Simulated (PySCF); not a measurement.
# BH2F (SMILES [H]B([H])F) at 6 levels

We compute a comparison of 6 runs (B2PLYP/STO-6G, B3LYP/STO-6G, PBE0/STO-6G, UMP2/STO-6G, NEVPT2(12,10)/STO-6G, UCCSD(T)/STO-6G) of BH2F. Input form: a Python script.

Program for the calculation: PySCF 2.14.0.

9 further runs of the same task are left out: 9 set aside as unsound or not needed.

## Step 1: The structure to begin with

BH2F has 4 atoms, charge 0, and is taken as a singlet. SMILES: `[H]B([H])F`. The B1–H3 distance was set to 1.406 Å, away from the relaxed value.

Bond lengths: B1–F4 1.306 Å, B1–H2 1.171 Å. Angles: H2–B1–F4 117.3°. A long bond or contact: B1–H3 1.406 Å.

## Step 2: The energy at B2PLYP/STO-6G (run 1)

The input, geometry.xyz:

```xyz
4
BFH2
B      0.151660    -0.151026     0.004611
H      1.320090    -0.234196     0.019641
H     -0.578270     1.050180    -0.019450
F     -0.528470    -1.265626     0.007241
```

The input, job.py:

```python
from pyscf import gto, dft, mp

mol = gto.M(
    atom='geometry.xyz',
    max_memory=1860,
    spin=0,
    verbose=4,
    basis='sto-6g',
    charge=0,
)

mf = dft.RKS(mol)
mf.xc = '0.53*HF + 0.47*B88, 0.73*LYP'
mf.conv_tol = 1e-10
mf.grids.level = 5
mf.kernel()
if not mf.converged:
    mf = mf.newton().run(mf.mo_coeff, mf.mo_occ)

pt = mp.MP2(mf, frozen=2).run()
e_final = mf.e_tot + 0.27 * pt.e_corr
print('PT2 part  %.8f' % (0.27 * pt.e_corr))
print('E(%s) = %.9f' % ('B2PLYP', e_final))
```

The run is started by

```console
$ OMP_NUM_THREADS=1 python job.py
```

What it wrote:

```text
PySCF version 2.14.0

[... 70 lines left out ...]
converged SCF energy = -125.144196068878
[... 1 line left out ...]
******** <class 'pyscf.mp.mp2.RMP2'> ********
nocc = 6, nmo = 10
frozen orbitals 2
E(RMP2) = -125.238425415747  E_corr = -0.0942293468685957
E(SCS-RMP2) = -125.244106035711  E_corr = -0.0999099668325734
E_corr(same-spin) = -0.0151906723958555
E_corr(oppo-spin) = -0.0790386744727402
PT2 part  -0.02544192
E(B2PLYP) = -125.169637993
```

It took 1.8 s on 1 thread of Intel Xeon Platinum 8488C (Sapphire Rapids), shared host; peak memory 0.17 GiB.

## Step 3: A single-point energy at B3LYP/STO-6G (run 2)

The input, run.py:

```python
from pyscf import gto, dft

mol = gto.Mole()
mol.atom = '''
B      0.286596    -0.285398     0.008714
H      2.494609    -0.442566     0.037116
H     -1.092772     1.984553    -0.036755
F     -0.998664    -2.391687     0.013684
'''
mol.max_memory = 1860
mol.verbose = 3
mol.basis = 'sto-6g'
mol.charge = 0
mol.unit = 'bohr'
mol.build()

mf = dft.RKS(mol, xc='b3lyp')
mf.conv_tol = 1e-10
mf.grids.level = 5
mf.kernel()
if not mf.converged:
    mf = mf.newton().run(mf.mo_coeff, mf.mo_occ)

energy = mf.e_tot
print('E(%s) = %.9f' % ('B3LYP', energy))
```

The run is started by

```console
$ OMP_NUM_THREADS=1 python run.py
```

What it wrote:

```text
converged SCF energy = -125.333663090269
E(B3LYP) = -125.333663090
```

Wall time 1.9 s (1 thread of Intel Xeon Platinum 8488C (Sapphire Rapids), shared host); peak memory 0.17 GiB.

## Step 4: A single-point energy at PBE0/STO-6G (run 3)

The input, input.py:

```python
from pyscf import gto, dft

molecule = gto.M(
    atom='''
B    0.151660  -0.151026   0.004611
H    1.320090  -0.234196   0.019641
H   -0.578270   1.050180  -0.019450
F   -0.528470  -1.265626   0.007241
''',
    spin=0,
    basis='sto-6g',
    max_memory=1860,
    verbose=4,
)

mf = dft.RKS(molecule)
mf.xc = 'pbe0'
mf.conv_tol = 1e-10
mf.grids.level = 5
mf.kernel()
if not mf.converged:
    mf = mf.newton().run(mf.mo_coeff, mf.mo_occ)

energy = mf.e_tot
print('Final energy', energy)
```

The run is started by

```console
$ OMP_NUM_THREADS=1 python input.py
```

What it wrote:

```text
PySCF version 2.14.0

[... 67 lines left out ...]
converged SCF energy = -125.208234034283
Final energy -125.20823403428318
```

Run time: 1.8 s. Hardware: 1 thread of Intel Xeon Platinum 8488C (Sapphire Rapids), shared host; peak memory 0.17 GiB.

Runs 4 to 5 aren't shown in full; the table further down has their settings and results.

## Step 5: The energy at UCCSD(T)/STO-6G (run 6)

The input, input.py:

```python
from pyscf import gto, cc

system = gto.M(
    atom=[
    ('B', (0.151660, -0.151026, 0.004611)),
    ('H', (1.320090, -0.234196, 0.019641)),
    ('H', (-0.578270, 1.050180, -0.019450)),
    ('F', (-0.528470, -1.265626, 0.007241)),
],
    max_memory=1860,
    basis='sto-6g',
    verbose=3,
    spin=0,
)

calc0 = system.UHF()
calc0.conv_tol = 1e-10
calc0.kernel()
if not calc0.converged:
    calc0 = calc0.newton().run(calc0.mo_coeff, calc0.mo_occ)
for _ in range(3):
    mo, _, stable, _ = calc0.stability(return_status=True)
    if stable:
        break
    calc0.kernel(calc0.make_rdm1(mo, calc0.mo_occ))

mycc = cc.CCSD(calc0, frozen=2)
mycc.kernel()
e_t = mycc.ccsd_t()
e_tot = mycc.e_tot + e_t
print('E(%s) = %.9f' % ('CCSD(T)', e_tot))
```

The run is started by

```console
$ OMP_NUM_THREADS=1 python input.py
```

What it wrote:

```text
converged SCF energy = -124.757021841442  <S^2> = 1.1201706e-11  2S+1 = 1
<class 'pyscf.scf.uhf.UHF'> wavefunction is stable in the internal stability analysis
E(UCCSD) = -124.8428413678292  E_corr = -0.08581952638698527
UCCSD(T) correction = -0.00437700876636631
E(CCSD(T)) = -124.847218377
```

Run time: 0.76 s. Hardware: 1 thread of Intel Xeon Platinum 8488C (Sapphire Rapids), shared host; peak memory 0.12 GiB.

## Step 6: Overview of the runs

```
run                 level  frozen core orbitals  integration grid  energy (Eh)  dipole moment (D) of the reference  HOMO energy (eV)  LUMO energy (eV)  wall time
  1         B2PLYP/STO-6G                     2                 5  -125.169638                                0.20             -7.99              4.19      1.8 s
  2          B3LYP/STO-6G                     –                 5  -125.333663                                0.43             -6.12              2.02      1.9 s
  3           PBE0/STO-6G                     –                 5  -125.208234                                0.37             -6.36              2.33      1.8 s
  4           UMP2/STO-6G                     2                 –  -124.823230                                0.23            -10.53              7.37     0.68 s
  5  NEVPT2(12,10)/STO-6G                     –                 –  -124.848081                                0.23            -10.53              7.37       14 s
  6       UCCSD(T)/STO-6G                     2                 –  -124.847218                                0.23            -10.53              7.37     0.76 s
```

## Step 7: What came out

| quantity | value |
| --- | --- |
| run 6: total energy | -124.84722 Eh |
| run 6: dipole moment (Hartree–Fock density) | 0.23 D |
| run 6: HOMO energy (Hartree–Fock orbitals) | -10.53 eV |
| run 6: LUMO energy (Hartree–Fock orbitals) | 7.37 eV |
| run 6: HOMO–LUMO gap (Hartree–Fock orbitals) | 17.89 eV |
| run 6: correlation energy (2 core orbitals frozen) | -90.2 mEh |
| run 6: (T) correction | -4.38 mEh |
| run 6: T1 diagnostic | 0.020 |

In words: Over runs 1, 2, 3 the dipole moment (its size) runs from 0.20 D (B2PLYP/STO-6G) to 0.43 D (B3LYP/STO-6G). A double hybrid's value is that of its SCF part. Over runs 1, 2, 3 the HOMO–LUMO gap runs from 8.14 eV (B3LYP/STO-6G) to 12.18 eV (B2PLYP/STO-6G). Totals of different functionals can't be ranked against each other. In runs 1, 2, 3, 4, 5, 6 the basis is minimal, so the values are rough. All runs together took 21 s, the longest 14 s.
